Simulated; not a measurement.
Born–Oppenheimer molecular dynamics of ClH4NSi (7 atoms, charge 0, multiplicity 1). It starts at the highest image of a converged band, a first-order saddle point between two minima.

The calculation used RKS LDA/def2-SVP.

| Quantity | Value |
| --- | --- |
| ensemble | NVE (velocity Verlet) |
| time step | 0.5 fs |
| steps asked | 200 |
| starting velocities drawn for | 100 K |
| seed | 8559 |

Frames 2.5 fs apart, positions in Å, forces in eV/Å.

Velocities at 40 fs (Å/ps):

```
Si 0.98 -1.66 -0.06
H -7.01 3.87 1.87
Cl -1.23 0.40 -0.21
N 1.04 1.11 -1.24
H 0.97 7.91 0.88
H 1.84 2.20 3.84
H 5.56 2.79 19.68
```

```xyz
7
Properties=species:S:1:pos:R:3:forces:R:3 time_fs=40 energy_less_start_eV=0.023 T=65
Si -0.439 0.098 0.484 0.50 0.20 -0.22
H 0.936 0.217 1.288 0.07 -0.11 0.23
Cl 2.220 -0.202 0.289 -0.38 0.03 0.02
N -0.843 1.424 -0.498 -0.34 -0.30 -0.52
H -1.095 1.344 -1.492 -0.01 -0.12 0.14
H -0.776 2.403 -0.234 0.16 0.29 0.33
H -0.799 -1.115 -0.342 0.00 0.01 0.03
7
Properties=species:S:1:pos:R:3:forces:R:3 time_fs=42.5 energy_less_start_eV=0.024 T=63
Si -0.435 0.094 0.484 0.70 0.81 -0.05
H 0.920 0.224 1.300 0.01 -0.08 0.27
Cl 2.217 -0.201 0.289 -0.40 0.01 -0.01
N -0.841 1.426 -0.501 -0.18 0.09 0.12
H -1.093 1.360 -1.489 -0.08 -0.14 -0.17
H -0.767 2.413 -0.216 0.11 -0.27 0.13
H -0.786 -1.112 -0.296 -0.15 -0.42 -0.29
7
Properties=species:S:1:pos:R:3:forces:R:3 time_fs=45 energy_less_start_eV=0.011 T=83
Si -0.431 0.092 0.484 0.85 0.93 -0.13
H 0.905 0.225 1.328 -0.11 -0.06 0.23
Cl 2.213 -0.200 0.288 -0.46 0.00 -0.01
N -0.840 1.429 -0.505 -0.12 -0.01 0.32
H -1.096 1.367 -1.494 -0.05 -0.07 -0.08
H -0.752 2.409 -0.190 0.06 -0.39 -0.03
H -0.782 -1.132 -0.265 -0.17 -0.41 -0.30
7
Properties=species:S:1:pos:R:3:forces:R:3 time_fs=47.5 energy_less_start_eV=-0.015 T=123
Si -0.424 0.092 0.483 0.92 0.50 -0.45
H 0.882 0.223 1.370 -0.25 -0.04 0.15
Cl 2.208 -0.199 0.288 -0.54 0.00 -0.01
N -0.839 1.431 -0.507 -0.18 -0.76 0.08
H -1.101 1.371 -1.502 0.04 0.03 0.24
H -0.733 2.385 -0.165 0.06 0.21 0.01
H -0.787 -1.174 -0.250 -0.06 0.07 -0.02
7
Properties=species:S:1:pos:R:3:forces:R:3 time_fs=50 energy_less_start_eV=-0.034 T=154
Si -0.416 0.093 0.481 1.06 0.01 -0.73
H 0.845 0.219 1.420 -0.40 0.01 0.10
Cl 2.202 -0.198 0.287 -0.65 0.00 -0.02
N -0.839 1.431 -0.509 -0.08 -0.83 0.45
H -1.105 1.376 -1.498 0.01 0.06 0.07
H -0.710 2.372 -0.140 0.03 0.27 -0.10
H -0.796 -1.213 -0.237 0.04 0.49 0.23
7
Properties=species:S:1:pos:R:3:forces:R:3 time_fs=52.5 energy_less_start_eV=-0.089 T=239
Si -0.406 0.094 0.478 1.35 -0.21 -0.86
H 0.784 0.215 1.477 -0.54 0.08 0.15
Cl 2.195 -0.197 0.286 -0.80 -0.01 -0.07
N -0.840 1.426 -0.508 0.08 -0.24 1.05
H -1.108 1.384 -1.490 -0.06 0.04 -0.20
H -0.686 2.371 -0.122 -0.07 -0.21 -0.36
H -0.803 -1.224 -0.212 0.04 0.54 0.29
7
Properties=species:S:1:pos:R:3:forces:R:3 time_fs=55 energy_less_start_eV=-0.218 T=438
Si -0.392 0.094 0.473 1.86 -0.09 -0.87
H 0.690 0.217 1.544 -0.65 0.18 0.34
Cl 2.187 -0.196 0.286 -1.02 -0.01 -0.15
N -0.840 1.421 -0.504 -0.06 -0.14 0.74
H -1.113 1.394 -1.491 0.02 -0.03 0.09
H -0.665 2.361 -0.123 -0.04 -0.07 -0.29
H -0.809 -1.204 -0.170 -0.10 0.16 0.15
7
Properties=species:S:1:pos:R:3:forces:R:3 time_fs=57.5 energy_less_start_eV=-0.421 T=752
Si -0.374 0.095 0.466 2.62 0.18 -0.82
H 0.557 0.229 1.631 -0.78 0.27 0.55
Cl 2.177 -0.195 0.285 -1.36 0.01 -0.22
N -0.841 1.415 -0.496 -0.29 -0.28 0.28
H -1.118 1.403 -1.488 0.07 -0.15 0.29
H -0.647 2.348 -0.141 0.08 0.38 -0.03
H -0.821 -1.177 -0.119 -0.34 -0.41 -0.05
7
Properties=species:S:1:pos:R:3:forces:R:3 time_fs=60 energy_less_start_eV=-0.767 T=1288
Si -0.351 0.096 0.457 3.46 0.04 -0.58
H 0.378 0.257 1.749 -1.01 0.28 0.43
Cl 2.165 -0.194 0.283 -1.80 0.06 -0.25
N -0.842 1.408 -0.487 -0.24 0.31 0.55
H -1.119 1.403 -1.470 -0.05 -0.26 -0.07
H -0.624 2.354 -0.162 0.06 0.07 -0.03
H -0.852 -1.171 -0.070 -0.42 -0.51 -0.06
7
Properties=species:S:1:pos:R:3:forces:R:3 time_fs=62.5 energy_less_start_eV=-1.227 T=1997
Si -0.321 0.096 0.447 3.78 -0.55 0.23
H 0.138 0.301 1.890 -1.09 0.16 -0.36
Cl 2.149 -0.193 0.281 -2.25 0.13 -0.20
N -0.845 1.403 -0.476 -0.16 0.87 0.53
H -1.122 1.387 -1.455 -0.09 -0.28 -0.21
H -0.599 2.364 -0.185 -0.03 -0.36 -0.07
H -0.907 -1.193 -0.024 -0.15 0.03 0.08
7
Properties=species:S:1:pos:R:3:forces:R:3 time_fs=65 energy_less_start_eV=-1.570 T=2528
Si -0.282 0.096 0.438 3.01 -0.89 1.41
H -0.165 0.353 2.007 -0.54 -0.09 -1.40
Cl 2.130 -0.192 0.279 -2.55 0.18 -0.08
N -0.849 1.401 -0.462 -0.29 0.47 -0.25
H -1.130 1.355 -1.450 0.06 -0.20 0.18
H -0.574 2.357 -0.211 0.03 -0.04 0.06
H -0.970 -1.212 0.026 0.30 0.57 0.09
7
Properties=species:S:1:pos:R:3:forces:R:3 time_fs=67.5 energy_less_start_eV=-1.659 T=2666
Si -0.237 0.094 0.432 1.51 -0.64 2.16
H -0.497 0.401 2.044 0.49 -0.31 -1.90
Cl 2.107 -0.190 0.277 -2.62 0.21 0.08
N -0.853 1.400 -0.450 -0.21 -0.16 -0.55
H -1.135 1.312 -1.436 0.13 -0.04 0.19
H -0.548 2.347 -0.234 0.08 0.31 0.10
H -1.015 -1.200 0.081 0.63 0.63 -0.09
```

Of the whole run (100 fs, mean temperature of the second half 1698 K): The conserved energy stayed within 0.22 meV per atom of its start (net change 0.064 meV per atom), so the integration is sound. The kinetic energy rose, since the run started high on the potential surface and went downhill. A run of 0.1 ps of so small a system gives no equilibrium averages. The orbitals stay closed-shell, which can raise the energy where a bond breaks towards radicals; this wasn't checked here.

Time of the run: 5.1 min on 1 thread of Arm Neoverse N1, with other jobs on the host, peak memory 0.11 GiB.
